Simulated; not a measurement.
Input file for the program: U-wB97X-V/cc-pV(T+d)Z on CH3Cl (SMILES CCl), a point of a bond scan (R = 5.742 Å). Files ending in .json are basis or fitting sets from the Basis Set Exchange.

Input:
```yaml
crystal:
  periodic: [false, false, false]
  atoms:
    - {symbol: C, position_ang: [-1.13203086, -0.05804105, -0.02637259]}
    - {symbol: Cl, position_ang: [4.60098015, 0.23589969, 0.10718770]}
    - {symbol: H, position_ang: [-1.42221607, -0.70023707, -0.85239315]}
    - {symbol: H, position_ang: [-1.47516431, -0.47156717, 0.91712554]}
    - {symbol: H, position_ang: [-1.52253074, 0.94518825, -0.16770178]}
basis:
  gaussian:
    orbitals: cc-pV_T+d_Z.json
hamiltonian:
  xc: {name: wB97X-V}
magnetization: {spin_polarized: true, initial_magnetization: 0}
```

Program output:

```
WARN dft: RAYON_NUM_THREADS=1 ignored (pool sized by the plan → 1); use --threads N
Functional definition: wB97X-V
integrals: 0.03 GiB planned
666 factors; their error is unknown
integrals: 0.06 GiB planned
142 factors; integrals over basis functions are off by at most 9.4e-5 eV
mean field: 0.42 GiB planned
mean field evaluation 1: about -13596.6417 eV, gradient 1.8e1 eV
mean field evaluation 2: about -13576.2070 eV, gradient 5.2e1 eV
mean field evaluation 4: about -13595.8064 eV, gradient 2.1e1 eV
mean field evaluation 8: about -13600.4183 eV, gradient 9.4e-3 eV
mean field evaluation 16: about -13603.3253 eV, gradient 3.1e-4 eV
mean field evaluation 32: about -13603.3211 eV, gradient 5.3e-3 eV
mean field evaluation 64: about -13603.2446 eV, gradient 4.1e0 eV
mean field -13603.32534805 eV, -499.9129858757 hartree, gradient 3.2e-6 eV, S^2 1.005125; 6 other end points of the search recorded, 0 dependent functions left out
reference -13603.32534641 eV, -499.9129858155 hartree; 13, 13 occupied and 98, 98 virtual orbitals, 666 factors
Total energy: -13603.32534641 eV, -499.9129858155 hartree
```

Self-consistency was reached. Its determinant has ⟨S²⟩ = 1.01, a mixture of spin states.

Cost: very roughly 17 core-seconds.
